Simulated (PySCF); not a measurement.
Choosing a molecule for a target property.

Each SMILES stands for a single optimised conformer of the isolated species, non-relativistic unless stated. Electronic properties by PySCF.

The conformers computed, where there is a choice (atom-mapped SMILES and torsion angles):
- `[NH2:1][c:2]1[cH:3][cH:4][o:5][cH:6]1`: H–N1–C2–C3 -161°, H–N1–C2–C3 -30°
- `[CH3:1][C@H:2]([NH2:3])[CH2:4][SiH3:5]`: C1–C2–C4–Si5 -62°, H–N3–C2–C1 179°, H–N3–C2–C1 -62°
- `[H]/[N:1]=[C:2](\[CH2:3][NH2:4])[CH2:5][C:6]#[C:7][SiH3:8]`: N1–C2–C3–N4 14°, N1–C2–C5–C6 -118°, H–N4–C3–C2 -173°, H–N4–C3–C2 68°
- `[CH3:1][CH2:2][CH2:3]/[C:4]([C:5]#[N:6])=[N:7]/[SiH3:8]`: C1–C2–C3–C4 -63°, C2–C3–C4–C5 -57°
- `[O:1]=[CH:2][NH:3][CH:4]1[CH:5]=[CH:6]1`: O1–C2–N3–C4 0°, C2–N3–C4–C5 150°

Question: Wanted: static isotropic polarisability below 60 au (CAM-B3LYP/def2-SVPD) and smallest rotational constant below 1.6 GHz (GFN2-xTB), at GFN2-xTB geometries. Which candidate meets both?
A. `C(/C(CC#C[SiH3])=N\[H])N`
B. `Cl/C=C/Cl`
C. `C[C@H](N)C[SiH3]`
D. `CCC/C(C#N)=N/[SiH3]`
E. `Nc1ccoc1`

Answer: B. Computed values:
```
                 species  static isotropic polarisability  smallest rotational constant
               Cl/C=C/Cl                          54.3 au                     1.514 GHz
                Nc1ccoc1                          55.9 au                     2.566 GHz
        C[C@H](N)C[SiH3]                          74.1 au                     1.733 GHz
     CCC/C(C#N)=N/[SiH3]                          97.3 au                     0.867 GHz
C(/C(CC#C[SiH3])=N\[H])N                         102.0 au                     0.608 GHz
```

Question: Wanted: lowest triplet excitation (Tamm–Dancoff) between 3 eV and 3.5 eV (TDA CAM-B3LYP/def2-SVPD) and HOMO–LUMO gap below 9.35 eV (CAM-B3LYP/def2-SVPD), at GFN2-xTB geometries. Which candidate meets both?
A. `CC1=COC=N1`
B. `C[C@H](N)C[SiH3]`
C. `CCC/C(C#N)=N/[SiH3]`
D. `NC1=COC=C1`
E. `[H]/N=C(\CN)CC#C[SiH3]`
F. `C#C/P=C(\C)F`

Answer: C. Computed values:
| species | lowest triplet excitation (Tamm–Dancoff) | HOMO–LUMO gap |
| --- | --- | --- |
| C#C/P=C(\C)F | 2.41 eV | 7.32 eV |
| CCC/C(C#N)=N/[SiH3] | 3.20 eV | 8.12 eV |
| NC1=COC=C1 | 3.79 eV | 8.47 eV |
| CC1=COC=N1 | 4.13 eV | 9.30 eV |
| [H]/N=C(\CN)CC#C[SiH3] | 4.61 eV | 9.51 eV |
| C[C@H](N)C[SiH3] | 6.01 eV | 9.41 eV |

Question: Wanted: dipole moment above 2 D (CAM-B3LYP/def2-SVPD) and HOMO energy above -8.2 eV (CAM-B3LYP/def2-SVPD), at GFN2-xTB geometries. Which candidate meets both?
A. `Nc1ccoc1`
B. `O=CNC1C=C1`
C. `C#C/P=C(\C)F`
D. `C(=C\Cl)/Cl`
E. `C[C@H](N)C[SiH3]`

Answer: C. Computed values:
| species | dipole moment | HOMO energy |
| --- | --- | --- |
| C(=C\Cl)/Cl | 0.00 D | -8.74 eV |
| C[C@H](N)C[SiH3] | 1.09 D | -8.26 eV |
| Nc1ccoc1 | 1.82 D | -7.10 eV |
| C#C/P=C(\C)F | 2.37 D | -8.12 eV |
| O=CNC1C=C1 | 4.52 D | -8.50 eV |

Timing: 8 timed runs behind this (TDDFT CAM-B3LYP/def2-SVPD; inputs of 6 to 18 atoms) needed 4.8 s to 1.9 min of wall time each (median 28 s), on one thread of various Arm Neoverse and Intel Xeon processors (where recorded). Some hosts were shared with other jobs.
